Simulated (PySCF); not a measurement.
Species: C4H12N (charge +1).
Bonds: C1–C2, C2–C3, C2–C4, C2–N5. Hydrogens: H6, H7, H8 on C1; H9, H10, H11 on C3; H12, H13, H14 on C4; H15, H16, H17 on N5.

The closed-shell SCF was solved with PySCF and density fitting under several settings on one GFN2-xTB geometry (grid level 2 and gas phase unless stated).

| settings | basis functions | SCF cycles | E (Eh) | HOMO (eV) | LUMO (eV) |
| --- | --- | --- | --- | --- | --- |
| PBE0/pcSseg-1 | 145 | 12 | -213.8845 | -14.61 | -4.54 |
| PBE0/def2-SVPD | 196 | 12 | -213.7753 | -14.59 | -4.66 |
| KT3/pcSseg-1, IEF-PCM methanol, level shift 0.3 Eh | 145 | 10 | -217.6329 | -8.87 | -0.43 |
| OLYP/MINI, grid level 3, damping 0.1 at the start, DIIS from the seventh cycle | 37 | 13 | -212.2340 | -15.61 | -4.63 |
| PBE0/IGLO-II, IEF-PCM tetrahydrofuran | 182 | 12 | -214.0618 | -10.56 | 0.11 |

Question: Estimate the row for these settings: BHandHLYP/MINI.

Answer: 
| settings | basis functions | SCF cycles | E (Eh) | HOMO (eV) | LUMO (eV) |
| --- | --- | --- | --- | --- | --- |
| BHandHLYP/MINI | 37 | 11 | -212.2115 | -18.15 | -1.64 |

Question: Over all rows, what range does the HOMO–LUMO gap span?

Answer: From 8.44 eV (KT3/pcSseg-1, IEF-PCM methanol, level shift 0.3 Eh) to 16.51 eV (BHandHLYP/MINI). The functional of the narrowest has no exact exchange, that of the widest 50 % exact exchange.

Question: Compare two rows with the functional PBE0: PBE0/pcSseg-1 and PBE0/def2-SVPD. Which energy is lower, and by how much?

Answer: PBE0/pcSseg-1 (145 functions) lies 0.1092 Eh or 69 kcal/mol below PBE0/def2-SVPD (196 functions). The smaller set gives the lower energy; the two sets aren't nested, so the variational bound doesn't order them by size.

Cycle counts include a coarse-grid stage where the run had one. KT3 was designed for NMR shieldings or shifts; total energies of different functionals aren't comparable. Geometry: GFN2-xTB; no vibrations or thermal averaging.

Wall time of the runs with 17 atoms in the input: BHandHLYP/MINI indirect spin-spin coupling, 3.5 s; OLYP/MINI NMR shielding, 6.2 s; PBE0/pcSseg-1 NMR shielding, 14 s; KT3/pcSseg-1 NMR shielding, 15 s; PBE0/IGLO-II NMR shielding, 18 s; TDDFT PBE0/def2-SVPD, 20 s. They ran on one thread of Intel Xeon Platinum 8488C. Each time covers all that its run computed. The hosts were shared with other jobs.
